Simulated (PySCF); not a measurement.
CH3S, SMILES C[S] (connectivity only; charge and spin as stated), charge -1, multiplicity 1. Atoms are numbered in the order given.

```xyz
5

C      0.0000     0.0000     1.1160
S      0.0000     0.0000    -0.7044
H      0.8824     0.5095     1.5248
H     -0.8824     0.5095     1.5248
H      0.0000    -1.0189     1.5248
```
Charge -1, spin multiplicity 1.

Geometry: PBE0-D3(BJ)/def2-TZVPD. The spin state was assumed, not searched. The isomer is the one that the SMILES or the coordinates give; other isomers of the formula were not compared.

Computed with HF/def2-TZVPD in PySCF.

Mulliken values depend strongly on the basis, most of all with diffuse functions as here. ESP charges are fitted to the potential on shells at 1.4 to 2.0 van der Waals radii. Atomic charges (e):

| atom | meta-Löwdin | Mulliken | IAO | ESP fit |
|---|---|---|---|---|
| C1 | -0.34 | -0.17 | ? | 0.15 |
| S2 | -0.84 | -0.90 | ? | -1.05 |
| H3 | 0.06 | 0.03 | ? | -0.03 |
| H4 | 0.06 | 0.03 | ? | -0.03 |
| H5 | 0.06 | 0.03 | ? | -0.04 |

What belongs in the gaps? (An estimate is asked for; the answer gives what the named calculation found.)


- C1, IAO: -0.43
- S2, IAO: -0.83
- H3, IAO: 0.09
- H4, IAO: 0.09
- H5, IAO: 0.09
